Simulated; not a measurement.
in.yaml

```yaml
crystal:
  periodic: [false, false, false]
  atoms:
    - {symbol: P, position_ang: [0.000000, 0.000000, 2.323502]}
    - {symbol: Be, position_ang: [0.000000, 0.000000, -0.301610]}
    - {symbol: H, position_ang: [0.000000, 0.000000, -2.021892]}
basis:
  gaussian: {orbitals: 6-31G}
magnetization: {spin_polarized: true, initial_magnetization: 0}
correlation: {method: ccsdtq, electrons: outside_noble_gas}
```

```sh
$ dft run in.yaml --threads 1 --pin off --events-out ev --progress --plain --max-ram 2393MiB
```

The program prints:

```
487 factors; integrals over basis functions are off by at most 1.1e-7 eV
mean field evaluation 1: about -9680.1836 eV, gradient 5.6e0 eV
mean field evaluation 2: about -9680.1823 eV, gradient 5.6e0 eV
mean field evaluation 4: about -9680.8271 eV, gradient 3.5e-1 eV
mean field evaluation 8: about -9680.8281 eV, gradient 3.2e-4 eV
mean field evaluation 16: about -9682.0078 eV, gradient 3.8e-1 eV
mean field evaluation 32: about -9680.8663 eV, gradient 6.8e-1 eV
mean field evaluation 64: about -9680.8285 eV, gradient 8.7e-2 eV
mean field evaluation 96: about -9682.0184 eV, gradient 2.1e-3 eV
mean field evaluation 128: about -9681.8213 eV, gradient 2.2e0 eV
mean field evaluation 160: about -9680.8281 eV, gradient 7.9e-4 eV
...
mean field -9682.01839428 eV, -355.8076132819 hartree, gradient 8.7e-7 eV, S^2 1.000004; 14 other end points of the search recorded, 0 dependent functions left out
determinant -9682.01839428 eV, -355.8076132819 hartree, with singles and doubles -9684.32470123 eV, -355.8923684992 hartree
determinant -9680.82806143 eV, -355.7638693566 hartree, with singles and doubles -9683.25244430 eV, -355.8529637838 hartree
determinant -9680.45800821 eV, -355.7502701515 hartree, with singles and doubles -9682.48742377 eV, -355.8248497979 hartree
determinant -9678.93184915 eV, -355.6941848406 hartree, with singles and doubles -9680.61377604 eV, -355.7559945137 hartree
6 core orbitals not correlated: weight in the atoms' cores, before any rotation towards them, 1.000 or more for the frozen orbitals, at most 0.000 for the correlated occupied ones
reference -9682.01839428 eV, -355.8076132819 hartree; 4, 4 occupied and 14, 14 virtual orbitals, 487 factors
second order -1.46641963 eV of doubles, -0.00000000 eV of singles
...
cycle  32  -2.76132110 eV  change    4.6e-8 eV  update   1.5e-7
cycle  33  -2.76132105 eV  change    5.1e-8 eV  update   3.1e-7
cycle  34  -2.76132104 eV  change    1.4e-8 eV  update   2.4e-7
cycle  35  -2.76132080 eV  change    2.4e-7 eV  update   2.5e-7
cycle   1  -2.76132095 eV  update   3.3e-7
cycle   2  -2.76132117 eV  change   -2.2e-7 eV  update   2.6e-7
cycle   3  -2.76132170 eV  change   -5.3e-7 eV  update   2.4e-7
cycle   4  -2.76132238 eV  change   -6.9e-7 eV  update   2.3e-7
cycle   5  -2.76132325 eV  change   -8.6e-7 eV  update   1.8e-7
cycle   6  -2.76132344 eV  change   -2.0e-7 eV  update   8.5e-8
WARN: the results are in doubt because among natural orbitals full CI differs from the method by +1.246 eV
Total energy: -9684.77971772 eV, -355.9090900468 hartree
In doubt: among natural orbitals full CI differs from the method by +1.246 eV
```

The determinant's ⟨S²⟩ is 1.00 against 0.00 for a pure state.

Ran on 1 thread of Arm Neoverse V1, shared host: 55 s wall, 0.22 GiB peak host memory.
